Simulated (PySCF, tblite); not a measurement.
# H₉N₂O+, an ion with solvent molecules as drawn: NMR shifts, interaction energy, spin-spin couplings and core binding energies, part 3 of 4

tblite 0.8.0 and PySCF 2.14.0. Atoms count from 0, parts from 1. Earlier steps stand in the parts before.

## (7) Interaction energy: MP2/def2-TZVPD

The job: settings as JSON, then the geometry in Å.

```
{"job": {"kind": "inter", "xc": "MP2", "basis": "def2-TZVPD"}, "charge": 1, "multiplicity": 1, "parts": [{"atoms": "0-3", "charge": 1, "multiplicity": 1}, {"atoms": "4-7", "charge": 0, "multiplicity": 1}, {"atoms": "8-11", "charge": 0, "multiplicity": 1}]}
O     -0.744999    -0.479008    -0.079035
H     -1.099246     0.389366    -0.291787
H     -1.330329    -1.112578    -0.505453
H      0.628900    -0.862120     0.904288
N      1.470775    -1.091548     1.474089
H      1.769834    -2.039410     1.256099
H      2.284781    -0.386227     1.255153
H      1.227805    -1.052463     2.461395
N      3.490255     0.661444     0.908446
H      4.363214     0.425908     1.371823
H      3.694497     0.691371    -0.086419
H      3.270288     1.614399     1.183422
```

Level: MP2/def2-TZVPD interaction energy, counterpoise and uncorrected, gas phase.

The program printed:

```text
part 1, own basis, geometry of the cluster
final grid: 27328 points
cycle   1  E = -76.1630103207  dE =  9.864e-02  |g| = 2.956e-01  |ddm| = 9.792e-01
cycle   2  E = -76.1815265508  dE = -1.852e-02  |g| = 1.423e-01  |ddm| = 2.160e-01
cycle   3  E = -76.1850770313  dE = -3.550e-03  |g| = 3.963e-02  |ddm| = 6.498e-02
cycle   4  E = -76.1856668539  dE = -5.898e-04  |g| = 9.602e-03  |ddm| = 3.304e-02
cycle   5  E = -76.1857148896  dE = -4.804e-05  |g| = 2.179e-03  |ddm| = 9.337e-03
cycle   6  E = -76.1857181946  dE = -3.305e-06  |g| = 3.976e-04  |ddm| = 2.998e-03
cycle   7  E = -76.1857182986  dE = -1.041e-07  |g| = 6.716e-05  |ddm| = 5.614e-04
cycle   8  E = -76.1857183014  dE = -2.829e-09  |g| = 1.162e-05  |ddm| = 9.109e-05
cycle   9  E = -76.1857183016  dE = -1.404e-10  |g| = 5.010e-06  |ddm| = 1.759e-05
converged SCF energy = -76.1857183016

part 2, own basis, geometry of the cluster
final grid: 27112 points
cycle   1  E = -56.1987866385  dE = -2.367e-01  |g| = 2.216e-01  |ddm| = 1.063e+00
cycle   2  E = -56.2101351871  dE = -1.135e-02  |g| = 7.402e-02  |ddm| = 1.332e-01
cycle   3  E = -56.2112455155  dE = -1.110e-03  |g| = 2.510e-02  |ddm| = 3.927e-02
cycle   4  E = -56.2114119523  dE = -1.664e-04  |g| = 5.276e-03  |ddm| = 1.703e-02
cycle   5  E = -56.2114265410  dE = -1.459e-05  |g| = 1.169e-03  |ddm| = 6.843e-03
cycle   6  E = -56.2114279090  dE = -1.368e-06  |g| = 3.277e-04  |ddm| = 3.159e-03
cycle   7  E = -56.2114280299  dE = -1.209e-07  |g| = 5.473e-05  |ddm| = 1.029e-03
cycle   8  E = -56.2114280325  dE = -2.581e-09  |g| = 6.692e-06  |ddm| = 1.155e-04
cycle   9  E = -56.2114280325  dE = -3.479e-11  |g| = 1.503e-06  |ddm| = 2.222e-05
converged SCF energy = -56.2114280325

part 3, own basis, geometry of the cluster
final grid: 27112 points
cycle   1  E = -56.2056551939  dE = -1.607e-01  |g| = 2.310e-01  |ddm| = 1.073e+00
cycle   2  E = -56.2178035679  dE = -1.215e-02  |g| = 7.826e-02  |ddm| = 1.412e-01
cycle   3  E = -56.2190180320  dE = -1.214e-03  |g| = 2.448e-02  |ddm| = 4.063e-02
cycle   4  E = -56.2191783082  dE = -1.603e-04  |g| = 5.316e-03  |ddm| = 1.752e-02
cycle   5  E = -56.2191930645  dE = -1.476e-05  |g| = 1.138e-03  |ddm| = 7.277e-03
cycle   6  E = -56.2191943469  dE = -1.282e-06  |g| = 2.974e-04  |ddm| = 3.316e-03
cycle   7  E = -56.2191944431  dE = -9.619e-08  |g| = 4.937e-05  |ddm| = 9.615e-04
cycle   8  E = -56.2191944451  dE = -2.018e-09  |g| = 4.479e-06  |ddm| = 1.053e-04
cycle   9  E = -56.2191944451  dE = -1.350e-11  |g| = 5.680e-07  |ddm| = 2.261e-05
converged SCF energy = -56.2191944451

part 1, own basis, relaxed alone
final grid: 27328 points
cycle   1  E = -76.3137725754  dE =  3.349e-01  |g| = 3.050e-01  |ddm| = 9.956e-01
cycle   2  E = -76.3382635110  dE = -2.449e-02  |g| = 7.572e-02  |ddm| = 1.872e-01
cycle   3  E = -76.3393010280  dE = -1.038e-03  |g| = 2.891e-02  |ddm| = 6.189e-02
cycle   4  E = -76.3394526831  dE = -1.517e-04  |g| = 6.620e-03  |ddm| = 1.468e-02
cycle   5  E = -76.3394652107  dE = -1.253e-05  |g| = 1.563e-03  |ddm| = 4.616e-03
cycle   6  E = -76.3394661879  dE = -9.772e-07  |g| = 2.311e-04  |ddm| = 1.633e-03
cycle   7  E = -76.3394662181  dE = -3.020e-08  |g| = 3.916e-05  |ddm| = 3.774e-04
cycle   8  E = -76.3394662190  dE = -8.943e-10  |g| = 5.885e-06  |ddm| = 5.100e-05
converged SCF energy = -76.3394662190

part 2, own basis, relaxed alone
final grid: 27112 points
cycle   1  E = -56.2060051692  dE = -1.536e-01  |g| = 2.307e-01  |ddm| = 1.075e+00
cycle   2  E = -56.2180678278  dE = -1.206e-02  |g| = 7.855e-02  |ddm| = 1.414e-01
cycle   3  E = -56.2192888680  dE = -1.221e-03  |g| = 2.440e-02  |ddm| = 4.035e-02
cycle   4  E = -56.2194480893  dE = -1.592e-04  |g| = 5.222e-03  |ddm| = 1.756e-02
cycle   5  E = -56.2194621828  dE = -1.409e-05  |g| = 1.106e-03  |ddm| = 7.240e-03
cycle   6  E = -56.2194633861  dE = -1.203e-06  |g| = 2.897e-04  |ddm| = 3.292e-03
cycle   7  E = -56.2194634781  dE = -9.201e-08  |g| = 4.924e-05  |ddm| = 9.773e-04
cycle   8  E = -56.2194634801  dE = -2.054e-09  |g| = 4.527e-06  |ddm| = 1.078e-04
cycle   9  E = -56.2194634801  dE = -1.397e-11  |g| = 5.838e-07  |ddm| = 2.267e-05
converged SCF energy = -56.2194634801

part 3, own basis, relaxed alone: E = -56.2194634801 (as before)

cluster
final grid: 8792 points
cycle   1  E = -188.8743459057  dE = -2.580e-01  |g| = 2.322e-01  |ddm| = 1.473e+00
cycle   2  E = -188.8953305018  dE = -2.098e-02  |g| = 8.447e-02  |ddm| = 4.239e-01
cycle   3  E = -188.8982335666  dE = -2.903e-03  |g| = 3.669e-02  |ddm| = 1.906e-01
cycle   4  E = -188.8988074114  dE = -5.738e-04  |g| = 7.965e-03  |ddm| = 9.801e-02
cycle   5  E = -188.8988346016  dE = -2.719e-05  |g| = 1.963e-03  |ddm| = 1.951e-02
cycle   6  E = -188.8988364558  dE = -1.854e-06  |g| = 5.990e-04  |ddm| = 3.473e-03
cycle   7  E = -188.8988365720  dE = -1.162e-07  |g| = 1.571e-04  |ddm| = 8.134e-04
cycle   8  E = -188.8988365838  dE = -1.182e-08  |g| = 3.249e-05  |ddm| = 4.016e-04
cycle   9  E = -188.8988365843  dE = -4.701e-10  |g| = 1.214e-05  |ddm| = 6.649e-05
converged SCF energy = -188.8988365843

part 1 in the basis of the cluster
final grid: 8792 points
cycle   1  E = -76.1859710842  dE = -2.558e-04  |g| = 3.228e-03  |ddm| = 9.656e-01
cycle   2  E = -76.1859745330  dE = -3.449e-06  |g| = 4.307e-04  |ddm| = 1.567e-01
cycle   3  E = -76.1859746075  dE = -7.441e-08  |g| = 3.181e-05  |ddm| = 2.431e-02
cycle   4  E = -76.1859746079  dE = -4.032e-10  |g| = 1.924e-05  |ddm| = 4.989e-04
converged SCF energy = -76.1859746079

part 2 in the basis of the cluster
final grid: 8792 points
cycle   1  E = -56.2117635634  dE = -3.346e-04  |g| = 4.526e-03  |ddm| = 1.093e+00
cycle   2  E = -56.2117746958  dE = -1.113e-05  |g| = 9.267e-04  |ddm| = 2.125e-01
cycle   3  E = -56.2117753368  dE = -6.410e-07  |g| = 1.765e-04  |ddm| = 4.468e-02
cycle   4  E = -56.2117753508  dE = -1.396e-08  |g| = 7.348e-05  |ddm| = 1.254e-03
cycle   5  E = -56.2117753535  dE = -2.753e-09  |g| = 1.891e-05  |ddm| = 4.335e-04
cycle   6  E = -56.2117753538  dE = -3.014e-10  |g| = 2.685e-06  |ddm| = 5.651e-05
converged SCF energy = -56.2117753538

part 3 in the basis of the cluster
final grid: 8792 points
cycle   1  E = -56.2194171203  dE = -2.224e-04  |g| = 3.736e-03  |ddm| = 4.867e-01
cycle   2  E = -56.2194254497  dE = -8.329e-06  |g| = 7.799e-04  |ddm| = 9.304e-02
cycle   3  E = -56.2194259332  dE = -4.835e-07  |g| = 1.423e-04  |ddm| = 2.322e-02
cycle   4  E = -56.2194259422  dE = -9.000e-09  |g| = 5.570e-05  |ddm| = 1.020e-03
cycle   5  E = -56.2194259440  dE = -1.780e-09  |g| = 1.388e-05  |ddm| = 3.656e-04
cycle   6  E = -56.2194259442  dE = -1.544e-10  |g| = 1.903e-06  |ddm| = 4.007e-05
converged SCF energy = -56.2194259442

Interaction energy (kcal/mol)
  counterpoise     -171.722
  uncorrected      -174.406
  dispersion part     0.000
  deformation        91.476
  binding           -80.246

Decomposition of the uncorrected value (kcal/mol)
  electrostatic     -83.391
  Pauli              83.369
  orbital          -177.248
  dispersion          0.000
  correlation         2.864

Charge of each part in the cluster: 0.762 0.117 0.121
```

Wall time 3.2 s (1 thread of AMD EPYC 9R45, shared host); peak memory 0.44 GiB.

Counterpoise interaction energy: -171.7 kcal/mol.

At this geometry H3 has moved to N4 of another part (1.04 Å), so this energy is mostly that of cutting a chemical bond between strained fragments, not an intermolecular interaction.

## (8) Spin-spin couplings: B3LYP/pcJ-1

Settings changed since step 7:

```diff
@@ -1,2 +1,2 @@
-{"job": {"kind": "inter", "xc": "MP2", "basis": "def2-TZVPD"}, "charge": 1, "multiplicity": 1, "parts": [{"atoms": "0-3", "charge": 1, "multiplicity": 1}, {"atoms": "4-7", "charge": 0, "multiplicity": 1}, {"atoms": "8-11", "charge": 0, "multiplicity": 1}]}
+{"job": {"kind": "j", "xc": "B3LYP", "basis": "pcJ-1"}, "charge": 1, "multiplicity": 1, "parts": [{"atoms": "0-3", "charge": 1, "multiplicity": 1}, {"atoms": "4-7", "charge": 0, "multiplicity": 1}, {"atoms": "8-11", "charge": 0, "multiplicity": 1}]}
 O     -0.744999    -0.479008    -0.079035
```

With the program's defaults for keys left out, this is: B3LYP/pcJ-1 indirect spin-spin coupling, non-relativistic, gas phase.

The program printed:

```text
coarse grid: 8792 points
cycle   1  E = -189.8658386318  dE =  1.087e-01  |g| = 7.320e-01  |ddm| = 2.006e+00
cycle   2  E = -189.7674706562  dE =  9.837e-02  |g| = 1.051e+00  |ddm| = 9.746e-01
cycle   3  E = -189.9571558832  dE = -1.897e-01  |g| = 5.252e-02  |ddm| = 6.112e-01
cycle   4  E = -189.9574206298  dE = -2.647e-04  |g| = 3.404e-02  |ddm| = 3.991e-02
cycle   5  E = -189.9576342425  dE = -2.136e-04  |g| = 3.224e-03  |ddm| = 1.714e-02
cycle   6  E = -189.9576360310  dE = -1.789e-06  |g| = 3.901e-04  |ddm| = 1.736e-03
final grid: 81544 points
cycle   7  E = -189.9785144484  dE = -8.037e-05  |g| = 7.125e-03  |ddm| = 1.208e-02
cycle   8  E = -189.9785079848  dE =  6.464e-06  |g| = 9.274e-03  |ddm| = 8.346e-03
cycle   9  E = -189.9785242185  dE = -1.623e-05  |g| = 2.681e-04  |ddm| = 4.642e-03
cycle  10  E = -189.9785242129  dE =  5.549e-09  |g| = 3.151e-04  |ddm| = 3.303e-04
cycle  11  E = -189.9785242318  dE = -1.889e-08  |g| = 1.196e-05  |ddm| = 1.783e-04
cycle  12  E = -189.9785242318  dE = -2.541e-11  |g| = 4.893e-06  |ddm| = 1.027e-05
converged SCF energy = -189.9785242318

Indirect spin-spin couplings (Hz)
  i      j    bonds     total        FC       PSO       DSO        SD
  0 O    1 H    1    -90.001   -78.468   -11.279    -0.109    -0.145
  0 O    2 H    1    -89.832   -78.378   -11.216    -0.107    -0.132
  0 O    3 H   99     10.387     9.896     1.226    -0.518    -0.217
  0 O    4 N   99      9.825     9.898    -0.164     0.004     0.086
  0 O    5 H   99      1.084     0.992     0.028     0.077    -0.013
  0 O    6 H   99      0.892     0.823     0.050     0.034    -0.015
  0 O    7 H   99      0.948     0.892     0.013     0.083    -0.041
  1 H    2 H    2     -8.711    -9.604     8.030    -7.137         -
  1 H    3 H   99     -0.500    -0.351     1.746    -1.894         -
  1 H    4 N   99     -0.806    -0.821    -0.100     0.146    -0.030
  1 H    5 H   99     -0.320    -0.135     1.885    -2.069         -
  1 H    7 H   99     -0.224    -0.063     1.303    -1.464         -
  2 H    3 H   99     -0.377    -0.224     1.617    -1.770         -
  2 H    4 N   99     -0.781    -0.790    -0.101     0.142    -0.032
  2 H    6 H   99     -0.227    -0.096     1.540    -1.672         -
  2 H    7 H   99     -0.258    -0.090     1.444    -1.611         -
  3 H    4 N    1    -75.518   -74.065    -1.238    -0.195    -0.019
  3 H    5 H    2    -12.834   -12.848     4.491    -4.477         -
  3 H    6 H    2    -10.180   -10.224     3.427    -3.383         -
  3 H    7 H    2    -12.665   -12.674     4.519    -4.511         -
  3 H    8 N   99      0.818     0.824    -0.021     0.041    -0.026
  4 N    5 H    1    -73.678   -71.249    -2.286    -0.138    -0.005
  4 N    6 H    1    -64.505   -63.616    -0.649    -0.222    -0.019
  4 N    7 H    1    -74.085   -71.674    -2.266    -0.137    -0.008
  4 N    8 N   99     11.514    11.498    -0.100     0.003     0.114
  4 N    9 H   99      0.687     0.708    -0.058     0.083    -0.046
  4 N   10 H   99      0.795     0.802    -0.049     0.078    -0.036
  4 N   11 H   99      0.743     0.753    -0.052     0.081    -0.039
  5 H    6 H    2    -10.837   -10.764     3.902    -3.976         -
  5 H    7 H    2    -13.486   -13.545     5.168    -5.108         -
  5 H    8 N   99      0.864     0.870    -0.037     0.066    -0.033
  6 H    7 H    2    -10.432   -10.358     3.964    -4.038         -
  6 H    8 N   99      0.294     0.416     0.572    -0.363    -0.332
  6 H    9 H   99     -0.273    -0.254     0.671    -0.689         -
  6 H   10 H   99     -0.293    -0.279     0.600    -0.614         -
  6 H   11 H   99     -0.277    -0.263     0.641    -0.656         -
  7 H    8 N   99      0.817     0.824    -0.040     0.069    -0.037
  8 N    9 H    1    -67.326   -64.360    -2.730    -0.101    -0.135
  8 N   10 H    1    -67.165   -64.186    -2.740    -0.103    -0.135
  8 N   11 H    1    -67.158   -64.172    -2.747    -0.103    -0.136

== part 1 alone, relaxed ==
coarse grid: 2952 points
cycle   1  E = -76.6722498031  dE =  3.752e-01  |g| = 3.742e-01  |ddm| = 1.100e+00
cycle   2  E = -76.6661788596  dE =  6.071e-03  |g| = 4.291e-01  |ddm| = 3.004e-01
cycle   3  E = -76.6939372765  dE = -2.776e-02  |g| = 4.738e-02  |ddm| = 1.711e-01
cycle   4  E = -76.6942861970  dE = -3.489e-04  |g| = 4.163e-03  |ddm| = 1.940e-02
cycle   5  E = -76.6942883055  dE = -2.108e-06  |g| = 2.824e-04  |ddm| = 1.668e-03
final grid: 27328 points
cycle   6  E = -76.7077381794  dE = -4.681e-05  |g| = 2.950e-03  |ddm| = 6.097e-03
cycle   7  E = -76.7077371965  dE =  9.830e-07  |g| = 3.895e-03  |ddm| = 2.483e-03
cycle   8  E = -76.7077394934  dE = -2.297e-06  |g| = 9.356e-05  |ddm| = 1.402e-03
cycle   9  E = -76.7077394940  dE = -6.151e-10  |g| = 1.272e-05  |ddm| = 2.907e-05
converged SCF energy = -76.7077394940

Indirect spin-spin couplings (Hz)
  i      j    bonds     total        FC       PSO       DSO        SD
  0 O    1 H    1   -122.629  -116.537    -6.332    -0.035     0.275
  0 O    2 H    1   -122.617  -116.524    -6.332    -0.035     0.275
  0 O    3 H    1   -122.621  -116.529    -6.332    -0.035     0.275
  1 H    2 H    2     -4.284    -4.334     7.879    -8.154     0.324
  1 H    3 H    2     -4.286    -4.335     7.879    -8.154     0.324
  2 H    3 H    2     -4.289    -4.338     7.878    -8.154     0.325

== part 2 alone, relaxed ==
coarse grid: 2928 points
cycle   1  E = -56.5229430252  dE = -7.989e-02  |g| = 4.128e-01  |ddm| = 1.172e+00
cycle   2  E = -56.4941227529  dE =  2.882e-02  |g| = 5.630e-01  |ddm| = 5.548e-01
cycle   3  E = -56.5590962890  dE = -6.497e-02  |g| = 1.964e-02  |ddm| = 3.145e-01
cycle   4  E = -56.5591602077  dE = -6.392e-05  |g| = 3.563e-03  |ddm| = 1.450e-02
cycle   5  E = -56.5591623293  dE = -2.122e-06  |g| = 1.788e-04  |ddm| = 1.942e-03
final grid: 27112 points
cycle   6  E = -56.5633091936  dE = -1.139e-05  |g| = 4.391e-03  |ddm| = 5.170e-03
cycle   7  E = -56.5633056073  dE =  3.586e-06  |g| = 6.209e-03  |ddm| = 5.437e-03
cycle   8  E = -56.5633130512  dE = -7.444e-06  |g| = 7.192e-05  |ddm| = 3.127e-03
cycle   9  E = -56.5633130520  dE = -8.732e-10  |g| = 9.035e-06  |ddm| = 3.811e-05
converged SCF energy = -56.5633130520

Indirect spin-spin couplings (Hz)
  i      j    bonds     total        FC       PSO       DSO        SD
  0 N    1 H    1    -61.810   -58.320    -3.183    -0.076    -0.231
  0 N    2 H    1    -61.810   -58.321    -3.183    -0.076    -0.231
  0 N    3 H    1    -61.811   -58.321    -3.183    -0.076    -0.231
  1 H    2 H    2    -10.188   -11.153     5.738    -5.256     0.484
  1 H    3 H    2    -10.187   -11.152     5.738    -5.257     0.484
  2 H    3 H    2    -10.187   -11.153     5.738    -5.257     0.484

== part 3 alone, relaxed ==
coarse grid: 2928 points
cycle   1  E = -56.5229430252  dE = -7.989e-02  |g| = 4.128e-01  |ddm| = 1.172e+00
cycle   2  E = -56.4941227529  dE =  2.882e-02  |g| = 5.630e-01  |ddm| = 5.548e-01
cycle   3  E = -56.5590962890  dE = -6.497e-02  |g| = 1.964e-02  |ddm| = 3.145e-01
cycle   4  E = -56.5591602077  dE = -6.392e-05  |g| = 3.563e-03  |ddm| = 1.450e-02
cycle   5  E = -56.5591623293  dE = -2.122e-06  |g| = 1.788e-04  |ddm| = 1.942e-03
final grid: 27112 points
cycle   6  E = -56.5633091936  dE = -1.139e-05  |g| = 4.391e-03  |ddm| = 5.170e-03
cycle   7  E = -56.5633056073  dE =  3.586e-06  |g| = 6.209e-03  |ddm| = 5.437e-03
cycle   8  E = -56.5633130512  dE = -7.444e-06  |g| = 7.192e-05  |ddm| = 3.127e-03
cycle   9  E = -56.5633130520  dE = -8.732e-10  |g| = 9.035e-06  |ddm| = 3.811e-05
converged SCF energy = -56.5633130520

Indirect spin-spin couplings (Hz)
  i      j    bonds     total        FC       PSO       DSO        SD
  0 N    1 H    1    -61.808   -58.319    -3.183    -0.076    -0.231
  0 N    2 H    1    -61.809   -58.319    -3.183    -0.076    -0.231
  0 N    3 H    1    -61.809   -58.320    -3.183    -0.076    -0.231
```

Run time: 7.7 s. Hardware: 1 thread of AMD EPYC 9R45, shared host; peak memory 0.78 GiB.

A choice of the couplings up to four bonds, sorted by the number of bonds; isotopes 1H, 15N, 17O:

```
  pair  bonds  J (Hz)  Fermi contact (Hz)
 O0–H1      1   -90.0               -78.5
 O0–H2      1   -89.8               -78.4
 H3–N4      1   -75.5               -74.1
 N4–H7      1   -74.1               -71.7
 N4–H5      1   -73.7               -71.2
 N8–H9      1   -67.3               -64.4
N8–H10      1   -67.2               -64.2
N8–H11      1   -67.2               -64.2
 N4–H6      1   -64.5               -63.6
 H5–H7      2   -13.5               -13.5
 H3–H5      2   -12.8               -12.8
 H3–H7      2   -12.7               -12.7
 H5–H6      2   -10.8               -10.8
 H6–H7      2   -10.4               -10.4
 H3–H6      2   -10.2               -10.2
 H1–H2      2    -8.7                -9.6
```

The spin-dipole term was solved for some atoms only; pairs without it lack that part.

Quadrupole couplings from the field gradients of the same density:

| atom | isotope | eQq/h (MHz) | η |
| --- | --- | --- | --- |
| O0 | 17O | 11.7 | 0.66 |
| N8 | 14N | -3.603 | 0.00 |
| N4 | 14N | -1.443 | 0.74 |

[end of part 3 of 4]
